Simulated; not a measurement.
How the smallest direct gap on the k points sampled of rock-salt NaF moves with the method

No measured value is used here.

```json
[
 {"level (code)": "LDA", "value (eV)": "5.98"},
 {"level (code)": "PBE", "value (eV)": "6.32"},
 {"level (code)": "PBEsol", "value (eV)": "6.18"},
 {"level (code)": "r²SCAN", "value (eV)": "___"},
 {"level (code)": "PBE0", "value (eV)": "9.25"},
 {"level (code)": "Hartree–Fock", "value (eV)": "18.38"},
 {"level (code)": "G0W0@HSE06", "value (eV)": "___"}
]
```

Question: Complete the blanks.

Answer: 
- r²SCAN, value (eV): 7.14
- G0W0@HSE06, value (eV): 12.17 ± 0.006

Computed values are for a static lattice.  A ± on a computed value is a rough bar: the spread of its extrapolation, a floor set from checks against published values, or a statistical error. G0W0@HSE06: GW on a hybrid start was not checked against another program. Values are at the measured cell. Cutoffs and k meshes differ between the levels. The program's density-functional and Hartree–Fock values are scalar-relativistic unless marked +SOC, with PAW data made under PBE.
